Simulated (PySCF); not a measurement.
# Identify the compound

The spectra below were simulated for a compound C5H5N.

¹H NMR (600 MHz, computed): δ 2.04 (dt, J = 4.3, 2.8 Hz, 1H), 2.01 (t, J = 2.8 Hz, 2H), 1.40 (m, 1H), 1.39 (d, J = 1.1 Hz, 1H).

¹³C{¹H} NMR (computed): δ 123.1 (C), 29.1 (CH), 28.1 (CH2), 5.6 (CH).

Calculated, not measured (PySCF): B3LYP/pcJ-1 coupling constants (spin–dipole term only in couplings to heteroatoms), GIAO PBE0/pcSseg-1 shieldings, PBE0-D3(BJ)/def2-SVP structure. Single conformer, no solvent model, averaged over atoms made equivalent by symmetry, fast rotation or ring inversion, no relativistic terms.

Chemical shifts δ = σref − σ; ¹H and ¹³C vs TMS, all at this level.

Q: Which of these isomers gave the spectra?
A. CC1=C[C@@H]1C#N
B. N#C[C@]12C[C@H]1C2
C. N#CCC1=CC1
D. C=NC1=CC1=C
E. N#C[C@H]1[C@H]2C[C@@H]12

A: E. 

Rings plus π bonds: 4 (2 rings in the answer). 4 carbon signals for 5 carbons: some carbons are equivalent by symmetry or fast rotation. Carbon types of the structure: 1 × C, 3 × CH, 1 × CH2, which accounts for all hydrogens. δC 123.1: nitrile carbon; typical of a nitrile. δC 29.1, 28.1, 5.6: three-membered-ring carbon; carbons of three-membered rings are unusually shielded. δH 2.04, 2.01, 1.40, 1.39: hydrogen on a three-membered-ring carbon.

The others: N#C[C@]12C[C@H]1C2 would give 3 signals for carbon-bound and other non-exchanging H, not 4; CC1=C[C@@H]1C#N would give 5 carbon signals, not 4; N#CCC1=CC1 would give 5 carbon signals, not 4; C=NC1=CC1=C would give 5 carbon signals, not 4.

Multiplet labels drop couplings under 1 Hz and merge nearly equal ones. Unscaled 3J(H,H) at this level run about 10 % above measured values. Shifts are as computed. Against solution values, carbons near 30 ppm lie about +2 ppm off and those near 130 ppm about +5 ppm. Of 1211 compounds with measured shifts, 218 miss one by over three times the rms of a fit or turn the order of signals round; such compounds aren't used in these exercises.

Wall time of the runs with 11 atoms in the input: PBE0/pcSseg-1 NMR shielding (5 runs), 6.5 to 13 s each; B3LYP/pcJ-1 indirect spin-spin coupling, 38 s. They ran on one thread (processor not recorded). Each time covers all that its run computed.
